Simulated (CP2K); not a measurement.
# CO2 (carbon dioxide) at GFN1-xTB

What is the vertical singlet–triplet gap of CO2 (carbon dioxide) at GFN1-xTB? 

The results are computed with CP2K 2026.2.

15 further runs of the same task are left out: 11 that didn't finish, 4 set aside as unsound or not needed.

### 1 Starting point

CO2: 3 atoms, total charge 0, spin state singlet. As SMILES, `O=C=O`. The coordinates come from a PBE0-D4/def2-TZVP relaxation.

Bond lengths: O1–C2 1.157 Å, C2–O3 1.157 Å. Angles: O1–C2–O3 180.0°.

### 2 A single-point energy at GFN1-xTB

mol.inp reads:

```
&FORCE_EVAL
 METHOD QS
 &DFT
  # Quickstep
  &QS
   METHOD XTB
   EPS_DEFAULT 1.0E-10
   &XTB
    GFN_TYPE 1
    CHECK_ATOMIC_CHARGES F
   &END XTB
  &END QS
  &POISSON
   PERIODIC NONE
   POISSON_SOLVER ANALYTIC
  &END POISSON
  # SCF settings
  &SCF
   SCF_GUESS ATOMIC
   EPS_SCF 1.0E-07
   MAX_SCF 30
   &OT
    MINIMIZER DIIS
    PRECONDITIONER FULL_ALL
   &END OT
   &OUTER_SCF
    EPS_SCF 1.0E-07
    MAX_SCF 8
   &END OUTER_SCF
  &END SCF
  # extra output
  &PRINT
   &MOMENTS
    PERIODIC F
    REFERENCE COM
    MAX_MOMENT 1
   &END MOMENTS
   &MO_CUBES
    NLUMO 3
    NHOMO -1
    WRITE_CUBE F
   &END MO_CUBES
   &HIRSHFELD OFF
   &END HIRSHFELD
  &END PRINT
 &END DFT
 # atoms, cell and kinds
 &SUBSYS
  # box in angstrom
  &CELL
   ABC 12.7 14.2 12.2
   PERIODIC NONE
  &END CELL
  &COORD
   UNIT bohr
   O      0.7022600    -2.0633920     0.1667305
   C      0.0002268     0.0000945     0.0001323
   O     -0.7025057     2.0632975    -0.1668439
  &END COORD
  &TOPOLOGY
   &CENTER_COORDINATES
   &END CENTER_COORDINATES
  &END TOPOLOGY
 &END SUBSYS
&END FORCE_EVAL

&GLOBAL
 PROJECT_NAME mol
 RUN_TYPE ENERGY
 PRINT_LEVEL MEDIUM
&END GLOBAL
```

The run is started by

```console
$ OMP_NUM_THREADS=1 cp2k.psmp mol.inp > mol.out
```

Standard output, shortened:

```text
CP2K| version string:                                       CP2K version 2026.2
[...]
 GLOBAL| Method name                                                        CP2K
[...]
 GLOBAL| Run type                                                         ENERGY
[...]
                             - Atoms:                                          3
[...]
                             - Spherical basis functions:                     12
[...]
 Number of electrons:                                                         16
[...]
     1 OT DIIS     0.15E+00    0.0     0.60728562       -11.0438115811 -1.10E+01
[...]
    17 OT DIIS     0.15E+00    0.0     0.00000002       -11.5444885394 -4.61E-11
  *** SCF run converged in    17 steps ***
[...]
 TB_DIPOLE| Moment [Debye]          0.00065144       0.00029873       0.00035527
 TB_DIPOLE| Derivative [a.u.]       0.00000000       0.00000000       0.00000000
[...]
 ENERGY| Total FORCE_EVAL ( QS ) energy [hartree]            -11.544488539373473
[...]
```

Wall time 0.5 s (1 thread of Arm Neoverse V1, shared host).

### 3 The triplet at the same level

job.inp reads:

```
&global
  project_name job
  run_type ENERGY
  print_level MEDIUM
&end
&force_eval
  method QS
  &dft
    charge 0
    multiplicity 3
    lsd T
    &qs
      method XTB
      eps_default 1.0E-10
      &xtb
        gfn_type 1
        check_atomic_charges F
      &end
    &end
    &poisson
      periodic NONE
      poisson_solver ANALYTIC
    &end
    &scf
      scf_guess ATOMIC
      eps_scf 1.0E-07
      max_scf 30
      &ot ON
        minimizer DIIS
        preconditioner FULL_ALL
      &end
      &outer_scf
        eps_scf 1.0E-07
        max_scf 8
      &end
    &end
    &print
      &moments
        periodic F
        reference COM
        max_moment 1
      &end
      &mo_cubes
        nlumo 3
        nhomo -1
        write_cube F
      &end
      &hirshfeld OFF
      &end
    &end
  &end
  &subsys
    &cell
      abc [angstrom] 12.7 14.2 12.2
      periodic NONE
    &end
    &coord
      UNIT bohr
      O      0.7022600    -2.0633920     0.1667305
      C      0.0002268     0.0000945     0.0001323
      O     -0.7025057     2.0632975    -0.1668439
    &end
    &topology
      &center_coordinates
      &end
    &end
  &end
&end
```

The run is started by

```console
$ OMP_NUM_THREADS=1 cp2k.psmp -i job.inp -o job.out
```

Standard output, shortened:

```text
CP2K| version string:                                       CP2K version 2026.2
[...]
 GLOBAL| Method name                                                        CP2K
[...]
 GLOBAL| Run type                                                         ENERGY
[...]
                             - Atoms:                                          3
[...]
                             - Spherical basis functions:                     12
[...]
 Number of electrons:                                                          9
[...]
     1 OT DIIS     0.15E+00    0.0     0.10712803       -11.0523730721 -1.11E+01
[...]
    11 OT DIIS     0.15E+00    0.0     0.00000001       -11.1902149784 -3.25E-12
  *** SCF run converged in    11 steps ***
[...]
 TB_DIPOLE| Moment [Debye]          0.00047721       0.00018755       0.00025741
 TB_DIPOLE| Derivative [a.u.]       0.00000000       0.00000000       0.00000000
[...]
 ENERGY| Total FORCE_EVAL ( QS ) energy [hartree]            -11.190214978418190
[...]
```

It took 0.5 s on 1 thread of Arm Neoverse V1, shared host.

### 4 Summary of results

Level: GFN1-xTB.

```
                                          quantity         value
                             singlet: total energy  -11.54449 Eh
singlet: dipole moment (from atomic charges alone)        0.00 D
                              singlet: HOMO energy     -16.38 eV
                        singlet: dispersion energy  -0.92 kJ/mol
                             triplet: total energy  -11.19021 Eh
triplet: dipole moment (from atomic charges alone)        0.00 D
       triplet: HOMO energy (highest over α and β)      -6.52 eV
                        triplet: dispersion energy  -0.92 kJ/mol
  vertical energy of the triplet above the singlet      9.640 eV
```

What this shows: The method runs without spin polarisation, so open shells lack the exchange term that lowers high spin: such gaps come out too high and can have the wrong sign. At this shape the triplet lies 9.64 eV (222 kcal/mol) above the singlet.
